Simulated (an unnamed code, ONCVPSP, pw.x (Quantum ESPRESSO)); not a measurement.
**Ra (Z = 88): does the ONCV potential hold in the solid?**

| Property | Result |
| --- | --- |
| Element | radium |
| Generator | ONCVPSP 4.0.1.1 (patched build) |
| Type | optimised norm-conserving Vanderbilt (ONCV) |
| Functional | PBE |
| Relativity | scalar-relativistic |
| Frozen core | [Xe] 4f14 5d10 |
| Valence charge | 10 |
| Reference configuration | 6s2 6p6 7s2 |
| Partial waves | 6s+7s: rc 2.65 bohr, ncon 4, nbas 7, qcut 6 1/bohr, 2 projectors; 6p: rc 2.35 bohr, ncon 4, nbas 7, qcut 3.9 1/bohr, 3 projectors, debl 1.2 Ha; d scattering state at 0.15 Ha: rc 2.90 bohr, ncon 4, nbas 7, qcut 3.5 1/bohr, 2 projectors, debl 2.1 Ha |
| Local potential | polynomial inside 1.60 bohr (lpopt 2, dvloc0 2 Ha) |
| Core correction | Teter function, fcfact 5.5, rcfact 1.3 |

In the d channel the program set the typed energies aside and used 0.050, 2.150 Ha.

Atomic tests: cutoffs needed: 10 Ha and 24 Ha (the cutoffs (Ha) at which the residual kinetic energy of the hardest occupied pseudo-wave falls to 1 and 0.1 mHa per electron); ghost test: no bound ghost flagged; GHOST(+) flagged for s at 157.5 eV; largest excitation error: -11 meV (all-electron minus pseudo) for 6s2 6p6 6d1 7s0, out of 4 test configurations.

Crystal test: fcc Ra in pw.x 7.5, no spin, 9³ k-points, Fermi–Dirac smearing 0.01 Ry, cutoffs 60/240 Ry. The reference is all-electron LAPW (unnamed code) with the same functional, mesh and smearing; V0 and B0 come from Birch–Murnaghan fits to the pressures at five volumes. Errors are pseudo minus all-electron; Δ is the rms difference of the E(V) curves that follow from these fits, minima aligned, over ±6 % about the mean V0. Mesh and smearing are coarse, so the numbers serve the comparison and aren't converged zero-temperature values; the lattice is a test structure that the element need not adopt.

The all-electron pressure does not pass through zero within these volumes, so pressures are compared.

Problem. How far does the potential miss the all-electron equation of state?

Solution. mean pressure error (GPa): +0.03.

```
V (Å³/atom)  P all-electron (GPa)  P pseudo (GPa)
     64.820                  0.85            0.89
     66.526                  0.60            0.64
     68.232                  0.38            0.42
     69.938                  0.19            0.21
     71.644                  0.01            0.03
```

Problem. At the middle volume, how do free energy and pressure move when the wave cutoff is lowered (ecutrho kept at four times it)?

Solution.

| cutoff (Ry) | shift of F (meV/atom) | shift of P (GPa) |
| --- | --- | --- |
| 27 | +70.1 | -0.32 |
| 36 | +51.0 | -0.02 |
| 48 | +15.8 | -0.23 |

The run at the middle volume (35 k-points, 7 iterations) took about 25 s on one core of a shared host (Neoverse-V1, 32 threads, 247 GiB, load 25).
